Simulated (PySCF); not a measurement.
**How long do these jobs take?**

Single jobs in PySCF with density fitting, those on clusters of several parts including the runs of the parts alone, on shared hosts, each launched as `OMP_NUM_THREADS=1 python cluster_run.py task.json out`; times are rough.

| system (of a reaction: its main species) | parts or species | job | basis functions | threads × CPU | wall time | peak memory (GiB) |
| --- | --- | --- | --- | --- | --- | --- |
| Si3H7NO2 | 1 | core levels, SCAN, 5 core holes | 173 | 1 × AMD EPYC 9R45 96-Core | 23 s | 0.64 |
| carbon disulfide and dimethyl ether | 2 | interaction energy with counterpoise and decomposition, PBE0-D3(BJ)/def2-SVPD | 185 | 1 × AMD EPYC 9R45 96-Core | 12 s | 0.76 |
| phosphorus trifluoride and hydrogen sulfide | 2 | interaction energy with counterpoise and decomposition, PBE0-D3(BJ)/def2-TZVPD | 227 | 1 × AMD EPYC 9R45 96-Core | 13 s | 0.91 |
| phosphorus trifluoride and ammonia | 2 | interaction energy with counterpoise and decomposition, PBE0-D3(BJ)/def2-TZVPD | 227 | 1 × AMD EPYC 9R45 96-Core | 16 s | 0.9 |
| C2H8O2Si2Zn | 1 | excited states, wB97X-D/def2-SVP, 6 singlets, 2 triplets, polarisability | 163 | 1 × AMD EPYC 9R45 96-Core | 21 s | 0.92 |

| system (of a reaction: its main species) | parts or species | job | basis functions | threads × CPU |
| --- | --- | --- | --- | --- |
| gallane and acetonitrile | 2 | spin-spin couplings, B3LYP/pcJ-1, pcSseg-1 on Ga | 182 | 1 × AMD EPYC 9R45 96-Core |
| silylene SiF2 and ammonia | 2 | CCSD(T) and MP2 interaction energies, CCSD(T) in aug-cc-pVDZ, MP2 up to aug-cc-pVTZ | 257 | 1 × AMD EPYC 9R45 96-Core |
| fluoroform and hydrogen cyanide | 2 | interaction energy with counterpoise and decomposition, RI-MP2/def2-TZVPD | 249 | 1 × AMD EPYC 9R45 96-Core |

Problem. Estimate wall time and peak memory of the jobs in the second table.

Solution. gallane and acetonitrile, spin-spin couplings: 16 s, 0.82 GiB; silylene SiF2 and ammonia, CCSD(T) and MP2 interaction energies: 93 s, 2.1 GiB; fluoroform and hydrogen cyanide, interaction energy with counterpoise and decomposition: 5.9 s, 0.54 GiB.
